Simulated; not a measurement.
HN, SMILES `[NH]` (charge 0, multiplicity 1).

Z-matrix (Å, degrees):
```
N
H 1 1.0397
```
Charge 0, multiplicity 1. This is the lowest singlet of imidogen, an excited state; the ground state is a triplet.

**Question.** Give the natural occupations of the active orbitals, the CASSCF energy and the corrected energy for frozen-core SC-NEVPT2@CASSCF(2e,2o)/cc-pVTZ // B3LYP-D3(BJ)/def2-TZVP.

**Answer.** 
- natural occupations = 1.00, 1.00
- CASSCF energy = -54.9081 Ha
- corrected energy = -55.0596 Ha
